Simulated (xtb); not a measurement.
xtb input (GFN2-xTB):

```bash
xtb mol.xyz --gfn 2 --ohess tight --chrg 0 --uhf 0
```
mol.xyz:
```
2

F      0.03967058    -0.03365461     0.69321519
F     -0.00759319     0.01008322    -0.73090057
```

End of the output:

```
           -------------------------------------------------
          | TOTAL ENERGY               -9.319355368594 Eh   |
          | TOTAL ENTHALPY             -9.314340131039 Eh   |
          | TOTAL FREE ENERGY          -9.337402499591 Eh   |
          | GRADIENT NORM               0.000327894703 Eh/α |
          | HOMO-LUMO GAP               4.588924257185 eV   |
           -------------------------------------------------

------------------------------------------------------------------------
Note: The following floating-point exceptions are signalling: IEEE_DENORMAL
normal termination of xtb
------------------------------------------------------------------------
 total:
 SCF:
 ANC optimizer:
 analytical hessian:
```
